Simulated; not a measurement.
# hcp Zr: work function of the (10-10) face by level of theory

No measured value is used here.

| level (code) | value (eV) |
|---|---|
| LDA | 3.71 |
| r²SCAN | 3.35 |

Computed faces are unreconstructed. This face has two possible terminations; both values are for the one with the longer interlayer spacing outermost, on relaxed slabs of 10 layers. This termination cuts more bonds and is normally the less stable one on hcp metals, so the values needn't hold for the usual face, which ends on the shorter spacing. Values are at the level's own equilibrium cell. The program's density-functional and Hartree–Fock values are scalar-relativistic unless marked +SOC, with PAW data made under PBE.

The program is a first-principles code.
